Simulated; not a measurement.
## Interaction energy ladder

The pair of NH₃ (SMILES N, atoms 1–4) and CH₃NO (SMILES NC=O, atoms 5–10), both closed shells, in one local arrangement (a lower one may exist), relaxed at PBE0-D4/def2-TZVP:

```csv
atom,x (Å),y (Å),z (Å)
N1,0.1764,-0.3369,-1.7440
H2,-0.5673,-0.5884,-2.3832
H3,-0.0376,0.5842,-1.3648
H4,1.0273,-0.2578,-2.2867
N5,0.0468,-0.5654,1.1601
C6,-0.2363,0.7183,1.4267
O7,-0.3670,1.5931,0.5930
H8,0.1649,-0.8471,0.1835
H9,0.1388,-1.2281,1.9076
H10,-0.3460,0.9280,2.5078
```

Basis: def2-TZVPPD, with def2-QZVPPD for the basis limit; cores frozen in the correlated methods. B3LYP uses VWN-RPA correlation. Extrapolation: Hartree–Fock as exp(−7.88 √X), correlation as X^−2.97. Interaction energies count from these two fragments, frozen as in the pair, with the counterpoise correction; negative means bound.

(1) What is the interaction energy by CCSD(T) at an estimated basis limit (MP2 extrapolated from triple and quadruple zeta, plus CCSD(T) − MP2 in triple zeta)? (To be estimated.)

(2) Which atoms make the shortest contact between the fragments?

No T1 diagnostic of these runs exceeds 0.017.

Answers

(1) Computed: -8.74 kcal/mol. Hartree–Fock alone gives -5.24 kcal/mol at the basis limit. It counts from the two fragments frozen as in the pair.

The same quantity by other methods in triple zeta, and each one's difference from that estimate:
```json
{"method": "PBE-D4", "E_int (kcal/mol)": "-9.38", "difference": "-0.64"}
{"method": "revPBE-D4", "E_int (kcal/mol)": "-8.58", "difference": "0.15"}
{"method": "BLYP-D4", "E_int (kcal/mol)": "-8.64", "difference": "0.10"}
{"method": "r2SCAN-D4", "E_int (kcal/mol)": "-9.11", "difference": "-0.37"}
{"method": "B97M-V", "E_int (kcal/mol)": "-8.72", "difference": "0.02"}
{"method": "PBE0-D4", "E_int (kcal/mol)": "-9.35", "difference": "-0.62"}
{"method": "B3LYP-D4", "E_int (kcal/mol)": "-8.96", "difference": "-0.22"}
{"method": "HSE06-D4", "E_int (kcal/mol)": "-9.30", "difference": "-0.56"}
{"method": "wB97X-V", "E_int (kcal/mol)": "-8.57", "difference": "0.17"}
{"method": "wB97M-V", "E_int (kcal/mol)": "-8.65", "difference": "0.09"}
{"method": "B2PLYP", "E_int (kcal/mol)": "-7.70", "difference": "1.04"}
{"method": "HF", "E_int (kcal/mol)": "-5.22", "difference": "3.52"}
{"method": "MP2", "E_int (kcal/mol)": "-8.15", "difference": "0.59"}
{"method": "CCSD", "E_int (kcal/mol)": "-7.53", "difference": "1.21"}
{"method": "CCSD(T)", "E_int (kcal/mol)": "-8.07", "difference": "0.66"}
```
Differences are method less estimate.

(2) N1 and H8, 1.99 Å apart.

Energy to bend the free fragments (PBE0-D4 minima) into their shapes in the pair, CCSD(T)/def2-TZVPPD: NH₃ 0.06 kcal/mol; CH₃NO 0.27 kcal/mol. This must be added to the interaction energy to get the binding energy from relaxed fragments.

Basis-set superposition shift (counterpoise-corrected less uncorrected): CCSD(T) 0.69; MP2 0.71; HF 0.08; PBE0-D4 0.12; wB97M-V 0.15 kcal/mol.

For scale, one of the runs: CCSD(T)/def2-TZVPPD, 253 basis functions, launched by `dft run in.yaml --threads 4 --pin off --events-out ev --progress --plain --max-ram 9574MiB`. The run took 33 s on 4 CPU threads of an Intel Xeon 6975P-C (shared host), with 6.3 GiB of host memory at its peak.
